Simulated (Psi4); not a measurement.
**C2H6Si (SMILES CC[SiH]) at HF/3-21G**

What is the vertical singlet–triplet gap of C2H6Si at HF/3-21G? 

Program for the calculation: Psi4 1.11.

### Step 1. Starting point

The species is C2H6Si (9 atoms), meant as a singlet with charge 0. SMILES: `CC[SiH]`. Geometry: relaxed at PBE0-D4/def2-TZVP. This is one conformer, not always the lowest.

Bond lengths: C1–C2 1.523 Å, C2–Si3 1.891 Å, C1–H4 1.094 Å, C1–H5 1.093 Å, C1–H6 1.092 Å, C2–H7 1.095 Å, C2–H8 1.111 Å, Si3–H9 1.532 Å. Some angles: C1–C2–Si3 121.0°, C1–C2–H7 111.7°, C1–C2–H8 109.8°, Si3–C2–H7 110.3°, Si3–C2–H8 97.9°, C2–C1–H4 112.0°, C2–C1–H5 111.1°, C2–C1–H6 111.0°, C2–Si3–H9 94.7°, H7–C2–H8 104.1°.

### Step 2. A single-point energy at HF/3-21G

calc.dat

```
memory 2200 MB

molecule molecule1 {
  0 1
  C     -1.12174143     0.93654827    -1.06334889
  C      0.80011004    -1.06542759    -0.30027748
  Si     2.78753501    -0.67784476     2.64315993
  H     -2.28448991     0.32711159    -2.66016747
  H     -0.18519316     2.68908028    -1.62610933
  H     -2.37803136     1.39140535     0.50928119
  H      1.98610216    -1.63423515    -1.89785195
  H     -0.19464179    -2.83024282     0.25208947
  H      0.75796915     0.77592155     4.11072124
  units bohr
  symmetry c1
  no_reorient
  no_com
}

set basis 3-21G
set puream true
set e_convergence 1e-09
set d_convergence 1e-08
set scf_type pk

energy_value, wavefunction = energy("hf", return_wfn=True)
oeprop(wavefunction, "MAYER_INDICES", "MULLIKEN_CHARGES", "LOWDIN_CHARGES")
```

Started as:

```
$ psi4 -i calc.dat -o calc.out -n 1
```

calc.out, shortened:

```text
[...]
  Running in c1 symmetry.
[...]
  Nuclear repulsion =   95.800476543848518
[...]
  Multiplicity = 1
[...]
  Nalpha       = 16
  Nbeta        = 16
[...]
    Number of basis functions: 43
[...]
   @RHF iter   1:  -366.08859297478449   -7.78391e-01   6.31556e-03 ADIIS/DIIS
[...]
   @RHF iter  12:  -366.13800894667384   -7.95808e-13   3.47475e-09 DIIS
[...]
    Orbital Energies [Eh]
    ---------------------
    Doubly Occupied:
       1A    -68.300016     2A    -11.164189     3A    -11.161148
       4A     -6.104034     5A     -4.196844     6A     -4.195787
       7A     -4.194117     8A     -1.028969     9A     -0.856179
      10A     -0.655527    11A     -0.605235    12A     -0.557462
      13A     -0.521759    14A     -0.491607    15A     -0.417339
      16A     -0.312817
[...]
  @RHF Final Energy:  -366.13800894667384
   => Energetics <=
    Nuclear Repulsion Energy =             95.8004765438485180
    One-Electron Energy =                -694.3509206978529846
    Two-Electron Energy =                 232.4124352073306454
    Total Energy =                       -366.1380089466738355
[...]
 Multipole Moments:
 ------------------------------------------------------------------------------------
     Multipole            Electronic (a.u.)      Nuclear  (a.u.)        Total (a.u.)
 ------------------------------------------------------------------------------------
 L = 1.  Multiply by 2.5417464519 to convert [e a0] to [Debye]
 Dipole X            :        -35.1502938           34.7974169           -0.3528769
 Dipole Y            :          9.5817741           -9.5440618            0.0377123
 Dipole Z            :        -27.8479065           27.5104440           -0.3374625
 Magnitude           :                                                    0.4897196
[...]
  Mulliken Charges: (a.u.)
   Center  Symbol    Alpha    Beta     Spin     Total
       1     C     3.28137  3.28137  0.00000 -0.56273
       2     C     3.46715  3.46715  0.00000 -0.93430
       3    SI     6.65634  6.65634  0.00000  0.68731
       4     H     0.39714  0.39714  0.00000  0.20572
       5     H     0.40253  0.40253  0.00000  0.19495
       6     H     0.39576  0.39576  0.00000  0.20849
       7     H     0.38249  0.38249  0.00000  0.23503
       8     H     0.39096  0.39096  0.00000  0.21808
       9     H     0.62627  0.62627  0.00000 -0.25254
   Total alpha = 16.00000, Total beta = 16.00000, Total charge =  0.00000
[...]
```

Run time: 1.2 s. Hardware: 1 thread of Intel Xeon 6975P-C (Granite Rapids), shared host; peak memory 0.18 GiB.

### Step 3. The triplet at the same level

c2h6si.in

```
memory 2.2 GB

molecule {
  0 3
  C     -0.593600     0.495600    -0.562700
  C      0.423400    -0.563800    -0.158900
  Si     1.475100    -0.358700     1.398700
  H     -1.208900     0.173100    -1.407700
  H     -0.098000     1.423000    -0.860500
  H     -1.258400     0.736300     0.269500
  H      1.051000    -0.864800    -1.004300
  H     -0.103000    -1.497700     0.133400
  H      0.401100     0.410600     2.175300
  symmetry c1
}

set globals {
  basis 3-21G
  reference uhf
  puream true
  e_convergence 1e-09
  d_convergence 1e-08
  scf_type pk
  maxiter 100
}

e = energy('scf')
```

Started as:

```
$ psi4 -n 1 c2h6si.in c2h6si.out
```

c2h6si.out, shortened:

```text
[...]
  Running in c1 symmetry.
[...]
  Nuclear repulsion =   95.800476581944153
[...]
  Multiplicity = 3
[...]
  Nalpha       = 17
  Nbeta        = 15
[...]
    Number of basis functions: 43
[...]
   @UHF iter   1:  -366.05676217820633   -7.46560e-01   6.35602e-03 DIIS/ADIIS
[...]
   @UHF iter  16:  -366.11090856907981   -6.25278e-13   4.22448e-09 DIIS
[...]
   @S^2 Observed:                2.004723043E+00
[...]
    Orbital Energies [Eh]
    ---------------------
    Alpha Occupied:
       1A    -68.298287     2A    -11.165717     3A    -11.162243
       4A     -6.108465     5A     -4.208751     6A     -4.205787
       7A     -4.198697     8A     -1.026916     9A     -0.855995
      10A     -0.687546    11A     -0.606150    12A     -0.567957
      13A     -0.521694    14A     -0.490641    15A     -0.423876
      16A     -0.387364    17A     -0.282492
    Alpha Virtual:
      18A      0.143980    19A      0.235471    20A      0.293691
      21A      0.315596    22A      0.329858    23A      0.364222
      24A      0.366341    25A      0.412077    26A      0.459836
[...]
  @UHF Final Energy:  -366.11090856907981
   => Energetics <=
    Nuclear Repulsion Energy =             95.8004765819441531
    One-Electron Energy =                -694.3719116065959724
    Two-Electron Energy =                 232.4605264555720225
    Total Energy =                       -366.1109085690798111
  UHF NO Occupations:
  HONO-2 :   15  A 1.9988703
  HONO-1 :   16  A 1.0000000
[...]
 Multipole Moments:
 ------------------------------------------------------------------------------------
     Multipole            Electronic (a.u.)      Nuclear  (a.u.)        Total (a.u.)
 ------------------------------------------------------------------------------------
 L = 1.  Multiply by 2.5417464519 to convert [e a0] to [Debye]
 Dipole X            :          5.0048295           -4.8060404            0.1987890
 Dipole Y            :         -1.5925236            1.3678035           -0.2247201
 Dipole Z            :          3.3501943           -3.5177048           -0.1675105
 Magnitude           :                                                    0.3436219
[...]
```

Wall time 1.3 s (1 thread of Intel Xeon 6975P-C (Granite Rapids), shared host); peak memory 0.18 GiB.

### Step 4. Results

Level: HF/3-21G.

| quantity | value |
| --- | --- |
| singlet: total energy | -366.13801 Eh |
| singlet: dipole moment | 1.24 D |
| singlet: HOMO energy | -8.51 eV |
| singlet: LUMO energy | 0.80 eV |
| singlet: HOMO–LUMO gap | 9.31 eV |
| triplet: total energy | -366.11091 Eh |
| triplet: dipole moment | 0.87 D |
| triplet: HOMO energy (highest over α and β) | -7.69 eV |
| triplet: LUMO energy (lowest over α and β) | 0.29 eV |
| triplet: ⟨S²⟩ | 2.005 |
| vertical energy of the triplet above the singlet | 0.737 eV |

At this shape the triplet lies 0.74 eV (71.2 kJ/mol) above the singlet.
